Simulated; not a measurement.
Input:

Input:
```yaml
crystal:
  periodic: [false, false, false]
  atoms:
    - {symbol: C, position_ang: [-0.00210137, 1.08174360, 0.12090538]}
    - {symbol: C, position_ang: [0.00074144, -1.08083876, 0.12875855]}
    - {symbol: C, position_ang: [-1.08060230, -0.00189518, -0.13071652]}
    - {symbol: C, position_ang: [1.08196223, 0.00099034, -0.11894741]}
    - {symbol: H, position_ang: [0.00026723, 1.95675874, -0.52885732]}
    - {symbol: H, position_ang: [-0.00819803, 1.41962592, 1.15832029]}
    - {symbol: H, position_ang: [0.00541670, -1.96054058, -0.51463211]}
    - {symbol: H, position_ang: [-0.00447679, -1.41119264, 1.16860008]}
    - {symbol: H, position_ang: [-1.96147548, -0.00072250, 0.51108544]}
    - {symbol: H, position_ang: [-1.40906020, -0.00610522, -1.17116306]}
    - {symbol: H, position_ang: [1.95579155, 0.00450434, 0.53240399]}
    - {symbol: H, position_ang: [1.42173502, -0.00232806, -1.15575731]}
basis:
  gaussian:
    orbitals: aug-cc-pVTZ
hamiltonian:
  xc: hf
total_charge: 1
magnetization: {spin_polarized: true, initial_magnetization: 1}
```

**Question.** What final total energy does it print?

**Answer.** -155.77137 Eh (HF/aug-cc-pVTZ). The basis has 368 functions.
